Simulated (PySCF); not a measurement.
HLi, charge +1, doublet, at the geometry of the source list (a state made from the parent by changing its charge; the spin is typed, not shown lowest). Base run: PySCF with M062X/6-311G**.

Here is a job for PySCF.
```python
from pyscf import gto, scf, dft

mol = gto.Mole()
mol.atom = '''
    Li    0.00000000    0.00000000    0.82000000
    H     0.00000000    0.00000000   -0.82000000
'''
mol.basis = '6-311g**'
mol.charge = 1
mol.spin = 1
mol.verbose = 4
mol.build()

mf = dft.UKS(mol)
mf.xc = 'm062x'
mf.kernel()
```

Each row names what was changed in the base input (with any setting that the change needs).

```tsv
change	E (Eh)	HOMO (eV)	<S^2>	outcome
base	-7.77205	-18.74	0.750	converged
functional = scan	-	-	-	not converged
functional = b3lyp	-7.78389	-17.22	0.750	converged
functional = o3lyp	-7.77782	-16.59	0.750	converged
functional = revpbe	-7.77885	-15.98	0.750	converged
functional = pw91,pw91	-7.76385	-16.02	0.750	converged
functional = hf	-7.73060	-22.24	0.750	converged
functional = bp86	-7.77018	-15.97	0.750	converged
functional = camb3lyp	-7.76024	-18.98	0.750	converged
functional = m06	-7.78267	-17.25	0.750	converged
functional = mn15	-7.78853	-17.83	0.750	converged
functional = b97-1	-7.78007	-17.23	0.750	converged
functional = b3lyp; dispersion = d3bjm	-7.78450	-17.22	0.750	converged
```

Total energies compare only within one method and basis.

Open shells are given as the SCF converged; they aren't shown to be the lowest states, and a large step between rows can be another state.
